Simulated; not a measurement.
Job for the program: R-BHLYP/def2-TZVPPD on C2H4 (SMILES C=C). Files ending in .json are basis or fitting sets from the Basis Set Exchange.

Input:
```yaml
crystal:
  periodic: [false, false, false]
  atoms:
    - {symbol: C, position_ang: [-0.31493955, -0.58443855, 2.81457201]}
    - {symbol: C, position_ang: [0.31338685, 0.58295074, 2.86477569]}
    - {symbol: H, position_ang: [-1.39442967, -0.65328000, 2.87638722]}
    - {symbol: H, position_ang: [0.22484403, -1.51824693, 2.71351758]}
    - {symbol: H, position_ang: [1.39300471, 0.65215899, 2.80695520]}
    - {symbol: H, position_ang: [-0.22673489, 1.51626397, 2.96956049]}
basis:
  gaussian:
    orbitals: def2-TZVPPD.json
hamiltonian:
  xc: {name: BHLYP}
scf: {lower_state_search: off}
```

It printed:

```
WARN dft: RAYON_NUM_THREADS=1 ignored (pool sized by the plan → 1); use --threads N
Functional definition: BHLYP
these checks for a lower state are left out or cut short: stability, starts, cluster_reference, orbital_swaps, neighbouring_geometries, increment
integrals: 0.03 GiB planned
694 factors; their error is unknown
mean field: 0.41 GiB planned
mean field evaluation 1: about -2134.5458 eV, gradient 3.8e1 eV
mean field evaluation 2: about -2135.7107 eV, gradient 3.0e1 eV
mean field evaluation 4: about -2137.8879 eV, gradient 1.2e-1 eV
mean field evaluation 8: about -2137.8946 eV, gradient 4.6e-2 eV
mean field evaluation 16: about -2137.8946 eV, gradient 9.7e-7 eV
mean field -2137.89458207 eV, -78.5661767740 hartree, gradient 9.7e-7 eV, S^2 0.000000; 0 other end points of the search recorded, 0 dependent functions left out
reference -2137.89470904 eV, -78.5661814400 hartree; 8, 8 occupied and 134, 134 virtual orbitals, 694 factors
Total energy: -2137.89470904 eV, -78.5661814400 hartree
Checks for a lower state left out: stability, starts, cluster_reference, orbital_swaps, neighbouring_geometries, increment
```

Self-consistency was reached.

Cost: around 0.9 core-seconds (rough).
